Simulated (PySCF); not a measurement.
# One shape, several levels: triplet SF2

Wanted: a comparison of 6 runs (UHF/STO-3G, UHF/3-21G, UB3LYP/def2-TZVP, UPBE/def2-TZVP, UTPSS/def2-TZVP, USCS-MP2/def2-TZVP) of triplet SF2. Input form: a Python script.

The results are computed with PySCF 2.14.0.

3 further runs of the same task are left out: 3 set aside as unsound or not needed. Runs told in other sessions of the task aren't counted.

## (1) Starting point

The species is SF2 (3 atoms), meant as a triplet with charge 0. SMILES of the parent species: `FSF`. The coordinates come from a GFN2-xTB relaxation. That shape belongs to the parent species and isn't relaxed for this state.

Bond lengths: F1–S2 1.632 Å, S2–F3 1.632 Å. Angles: F1–S2–F3 97.2°.

## (2) A single-point energy at UHF/STO-3G (run 1)

File input.py:

```python
from pyscf import gto

mol = gto.M(
    atom='F 0.454740 1.131520 0.375070; S -0.626960 0.131720 -0.328340; F 0.172220 -1.263230 -0.046730',
    max_memory=1860,
    spin=2,
    verbose=3,
    basis='sto-3g',
)

mf = mol.UHF()
mf.conv_tol = 1e-10
mf.kernel()
if not mf.converged:
    mf = mf.newton().run(mf.mo_coeff, mf.mo_occ)

e_tot = mf.e_tot
print(f'total energy: {e_tot:.8f} hartree')
```

On the command line:

```
$ OMP_NUM_THREADS=1 python input.py
```

Standard output:

```text
WARN: HOMO 0.0533122945457592 >= LUMO -0.215910992870429

converged SCF energy = -588.986937979879  <S^2> = 2.0745846  2S+1 = 3.0493177
total energy: -588.98693798 hartree
```

It took 0.74 s on 1 thread of Arm Neoverse V1, shared host; peak memory 0.11 GiB.

## (3) A single-point energy at UHF/3-21G (run 2)

File start.xyz:

```xyz
3
F2S
F      0.454740     1.131520     0.375070
S     -0.626960     0.131720    -0.328340
F      0.172220    -1.263230    -0.046730
```

File job.py:

```python
from pyscf import gto, scf

molecule = gto.M(
    atom='start.xyz',
    basis='3-21g',
    max_memory=1860,
    verbose=4,
    spin=2,
)

hf = scf.UHF(molecule)
hf.conv_tol = 1e-10
hf.kernel()
if not hf.converged:
    hf = hf.newton().run(hf.mo_coeff, hf.mo_occ)

e_tot = hf.e_tot
print('Final energy', e_tot)
```

On the command line:

```
$ OMP_NUM_THREADS=1 python job.py
```

Standard output:

```text
PySCF version 2.14.0

[INPUT] num. atoms = 3
[INPUT] num. electrons = 34
[INPUT] charge = 0
[INPUT] spin (= nelec alpha-beta = 2S) = 2
[INPUT] symmetry False subgroup None
[INPUT] Mole.unit = angstrom
[INPUT] Symbol           X                Y                Z      unit          X                Y                Z       unit  Magmom
[INPUT]  1 F      0.454740000000   1.131520000000   0.375070000000 AA    0.859334057885   2.138262904468   0.708779577541 Bohr   0.0
[INPUT]  2 S     -0.626960000000   0.131720000000  -0.328340000000 AA   -1.184782691057   0.248914725128  -0.620472675740 Bohr   0.0
[INPUT]  3 F      0.172220000000  -1.263230000000  -0.046730000000 AA    0.325448633173  -2.387158732334  -0.088306901801 Bohr   0.0

[... 27 lines left out ...]
WARN: HOMO -0.030468390306829 >= LUMO -0.236643228187227
[... 74 lines left out ...]
converged SCF energy = -593.163086849378  <S^2> = 2.0295104  2S+1 = 3.0196095
Final energy -593.1630868493778
```

Run time: 0.66 s. Hardware: 1 thread of Arm Neoverse V1, shared host; peak memory 0.096 GiB.

Runs 3 to 5 aren't shown in full; the table further down has their settings and results.

## (4) A single-point energy at USCS-MP2/def2-TZVP (run 6)

File job.py:

```python
from pyscf import gto, mp

molecule = gto.Mole()
molecule.atom = [
    ('F', (0.454740, 1.131520, 0.375070)),
    ('S', (-0.626960, 0.131720, -0.328340)),
    ('F', (0.172220, -1.263230, -0.046730)),
]
molecule.spin = 2
molecule.basis = 'def2-tzvp'
molecule.verbose = 4
molecule.max_memory = 1860
molecule.build()

mf = molecule.UHF()
mf.conv_tol = 1e-10
mf.kernel()
if not mf.converged:
    mf = mf.newton().run(mf.mo_coeff, mf.mo_occ)

pt = mp.MP2(mf, frozen=7).run()
e_final = mf.e_tot + 1.2 * pt.e_corr_os + pt.e_corr_ss / 3
print('E = %.10f Eh' % e_final)
```

On the command line:

```
$ OMP_NUM_THREADS=1 python job.py
```

Standard output:

```text
PySCF version 2.14.0

[INPUT] num. atoms = 3
[INPUT] num. electrons = 34
[INPUT] charge = 0
[INPUT] spin (= nelec alpha-beta = 2S) = 2
[INPUT] symmetry False subgroup None
[INPUT] Mole.unit = angstrom
[INPUT] Symbol           X                Y                Z      unit          X                Y                Z       unit  Magmom
[INPUT]  1 F      0.454740000000   1.131520000000   0.375070000000 AA    0.859334057885   2.138262904468   0.708779577541 Bohr   0.0
[INPUT]  2 S     -0.626960000000   0.131720000000  -0.328340000000 AA   -1.184782691057   0.248914725128  -0.620472675740 Bohr   0.0
[INPUT]  3 F      0.172220000000  -1.263230000000  -0.046730000000 AA    0.325448633173  -2.387158732334  -0.088306901801 Bohr   0.0

[... 27 lines left out ...]
WARN: HOMO -0.0470512762312885 >= LUMO -0.231829858324915
[... 58 lines left out ...]
converged SCF energy = -596.362027869191  <S^2> = 2.0349771  2S+1 = 3.0232282
[... 1 line left out ...]
******** <class 'pyscf.mp.ump2.UMP2'> ********
nocc = (np.int64(11), np.int64(9)), nmo = (92, 92)
frozen orbitals 7
E(UMP2) = -597.022587507337  E_corr = -0.660559638146524
E(SCS-UMP2) = -597.001510416008  E_corr = -0.639482546817226
E_corr(same-spin) = -0.176756560336849
E_corr(oppo-spin) = -0.483803077809675
E = -597.0015104160 Eh
```

Run time: 4.5 s. Hardware: 1 thread of Arm Neoverse V1, shared host; peak memory 0.25 GiB.

## (5) Overview of the runs

| run | level | integration grid | frozen core orbitals | energy (Eh) | dipole moment (D) of the reference | HOMO energy (eV) | LUMO energy (eV) | wall time |
| --- | --- | --- | --- | --- | --- | --- | --- | --- |
| 1 | UHF/STO-3G | – | – | -588.986938 | 1.01 | -2.45 | 4.63 | 0.74 s |
| 2 | UHF/3-21G | – | – | -593.163087 | 2.03 | -7.78 | -0.32 | 0.66 s |
| 3 | UB3LYP/def2-TZVP | 5 | – | -597.859108 | 1.03 | -4.87 | -4.85 | 20 s |
| 4 | UPBE/def2-TZVP | 5 | – | -597.500080 | 0.77 | -3.72 | – | 18 s |
| 5 | UTPSS/def2-TZVP | 5 | – | -597.885272 | 0.79 | -3.83 | – | 48 s |
| 6 | USCS-MP2/def2-TZVP | – | 7 | -597.001510 | 1.49 | -8.77 | -0.03 | 4.5 s |

## (6) What came out

| quantity | value |
| --- | --- |
| run 6: total energy | -597.00151 Eh |
| run 6: dipole moment (Hartree–Fock density) | 1.49 D |
| run 6: HOMO energy (Hartree–Fock orbitals) (highest over α and β) | -8.77 eV |
| run 6: LUMO energy (Hartree–Fock orbitals) (lowest over α and β) | -0.03 eV |
| run 6: correlation energy (7 core orbitals frozen) | -639.5 mEh |
| run 6: ⟨S²⟩ of the reference determinant | 2.035 |

What this shows: Over runs 1, 2, 3, 4, 5 the dipole moment (its size) runs from 0.77 D (UPBE/def2-TZVP) to 2.03 D (UHF/3-21G). The two ends differ in method and basis. Totals of different functionals can't be ranked against each other. In run 1 the basis is minimal, so the values are rough. All runs together took 92 s, the longest 48 s.
